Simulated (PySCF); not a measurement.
Gas-phase reaction: Si₂H₆ + 2 C₄H₆ (cyclic) → 2 SiH + 2 C₄H₈ (isobutene)

Computed with PySCF and rigid-rotor harmonic-oscillator thermochemistry at 1 bar. † marks an energy on the PBE0/def2-TZVP geometry and frequencies; other levels use their own. MP2 freezes the core. Open shells (unrestricted): SiH (multiplicity 2); the rest are closed-shell singlets. Spin-orbit splitting is ignored; it lowers the true energy and changes the entropy of SiH. MP2 isn't extrapolated to the basis-set limit.

LDA/def2-TZVP† gives ΔH°(298 K) = 400 kJ.

**Question.** What do MP2/def2-TZVPP†, PBE0/def2-TZVP, PBE0/def2-QZVP† give?

**Answer.** MP2/def2-TZVPP†: 334 kJ; PBE0/def2-TZVP: 331 kJ; PBE0/def2-QZVP†: 329 kJ. For scale, ΔH°(298 K) is 400 kJ at this level, 317 kJ at ωB97M-V/def2-TZVP†, and runs from 181 to 400 kJ over the 18 levels computed.
